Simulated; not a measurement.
Program: an electronic-structure code.

input.yaml

```yaml
crystal:
  periodic: [false, false, false]
  atoms:
    - { symbol: Si, position_ang: [-0.197295, -0.285567, -0.103414] }
    - { symbol: H, position_ang: [-0.471225, -0.489857, 1.336794] }
    - { symbol: Cl, position_ang: [1.832692, -0.557133, -0.477881] }
    - { symbol: H, position_ang: [-0.631162, 1.033601, -0.611009] }
    - { symbol: H, position_ang: [-0.877268, -1.358289, -0.8787] }
    - { symbol: O, position_ang: [1.076312, 1.887666, 1.4549] }
    - { symbol: H, position_ang: [1.780823, 2.017746, 0.805488] }
    - { symbol: H, position_ang: [1.504825, 1.370532, 2.149822] }
basis:
  gaussian: { orbitals: "6-31G*" }
hamiltonian:
  xc: pbe0
  dispersion: d4
neb:
  order_check: false
  images: 5
  f_tol: 0.03
  max_iterations: 8
  max_displacement: 0.5
  optimiser: lbfgs
  final_atoms:
    - { symbol: Si, position_ang: [-0.197295, -0.285567, -0.103414] }
    - { symbol: H, position_ang: [-0.471225, -0.489857, 1.336794] }
    - { symbol: Cl, position_ang: [1.832692, -0.557133, -0.477881] }
    - { symbol: H, position_ang: [-0.631162, 1.033601, -0.611009] }
    - { symbol: H, position_ang: [-0.877268, -1.358289, -0.8787] }
    - { symbol: O, position_ang: [1.076312, 1.887666, 1.4549] }
    - { symbol: H, position_ang: [1.780823, 2.017746, 0.805488] }
    - { symbol: H, position_ang: [1.504825, 1.370532, 2.149822] }
  initial_path: idpp
```

Launched with:

```bash
$ dft run input.yaml --threads 1 --pin off --max-ram 2048MiB --backend cpu --events-out ev --progress --plain --runs-dir out
```

Problem. What does the program answer?

Solution. The input was rejected before any iteration.

```
Error: invalid value for `neb.final_atoms`: is identical to crystal.atoms — the two endpoints must differ for a path to exist
```

Timing: the PBE0-D4/6-31G* path search behind this (8 atoms in its input) lasted 0.05 s of wall time on one thread of AMD EPYC 7R43 (Zen 3). The host was shared, and the program was a development build.
